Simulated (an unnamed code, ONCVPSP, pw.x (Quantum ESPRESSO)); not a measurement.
# Equation-of-state test of one ONCV potential (O)

* Element: O
* Generator: ONCVPSP 4.0.1.1 (patched build)
* Type: optimised norm-conserving Vanderbilt (ONCV)
* Functional: PBE
* Relativity: scalar-relativistic
* Frozen core: [He]
* Valence charge: 6
* Reference configuration: 2s2 2p4
* Partial waves: 2s: rc 0.70 bohr, ncon 4, nbas 7, qcut 13 1/bohr, 2 projectors, debl 1.8 Ha; 2p: rc 1.60 bohr, ncon 4, nbas 8, qcut 11.9 1/bohr, 2 projectors, debl 0.4 Ha; d scattering state at 0.05 Ha: rc 1.50 bohr, ncon 5, nbas 9, qcut 7.2 1/bohr, 2 projectors, debl 1.9 Ha
* Local potential: polynomial inside 0.70 bohr (lpopt 5, dvloc0 -1 Ha)
* Core correction: Teter function fitted to the true core (icmod 2), fcfact 0.25

Crystal test: fcc O in pw.x 7.5, no spin, 18³ k-points, Fermi–Dirac smearing 0.01 Ry, cutoffs 130/520 Ry. The reference is all-electron LAPW (unnamed code) with the same functional, mesh and smearing; V0 and B0 come from Birch–Murnaghan fits to the pressures at five volumes. Errors are pseudo minus all-electron; Δ is the rms difference of the E(V) curves that follow from these fits, minima aligned, over ±6 % about the mean V0. Mesh and smearing are coarse, so the numbers serve the comparison and aren't converged zero-temperature values; the lattice is a test structure that the element need not adopt. Spin polarisation is left out.

All-electron: a0 = 3.181 Å (V0 = 8.05 Å³/atom), B0 = 135.7 GPa.

How far does the potential miss the all-electron equation of state?

converged, but broken (pressure over 100 GPa off). The pressure does not cross zero within the volumes sampled, so no fit is given. Note: ghosts flagged at negative energy: s at -335.9 eV; no localised positive-energy state flagged. A true bound ghost makes a file unfit for plane-wave use. A pressure error of this size marks a broken potential; the numbers have no physical meaning.

```
V (Å³/atom)  P all-electron (GPa)  P pseudo (GPa)
      7.639                  8.07       -13762.20
      7.840                  3.82       -13414.10
      8.041                  0.14       -13080.61
      8.242                 -3.03       -12767.08
      8.443                 -5.77       -12464.56
```

At the middle volume, how do free energy and pressure move when the wave cutoff is lowered (ecutrho kept at four times it)?

```
cutoff (Ry)  shift of F (meV/atom)  shift of P (GPa)
         58              +254575.3         +13049.47
         78              +254258.3         +13076.97
        104              +219482.2          +3937.84
```

The run at the middle volume (195 k-points, 9 iterations) took about 19 s on one core of a shared host (Intel(R) Xeon(R) Platinum 8559C, 192 threads, 1488 GiB, load 63).
